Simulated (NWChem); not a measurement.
Species: acetic acid (C2H4O2); SMILES OC(C)=O

All runs: NWChem. Each level has its own optimisation; frequencies are unscaled. Brackets give each atom's bonded neighbours. One conformer.

```tsv
level	r C–C (Å)	r C–O [C(COO)–O(CH)] (Å)	r C–O [C(COO)–O(C)] (Å)	r H–O (Å)	highest harmonic frequency (cm⁻¹)	lowest (cm⁻¹)	zero-point energy (kcal/mol)	dipole (D)
Hartree-Fock/3-21G	1.498	1.360	1.202	0.969	3870	123	41.4	1.65
BLYP/def2-SVP	1.519	1.370	1.217	0.984	3584	71	37.4	1.54
PBE0/def2-SVP	1.499	1.343	1.202	0.970	3809	76	39.1	1.66
```
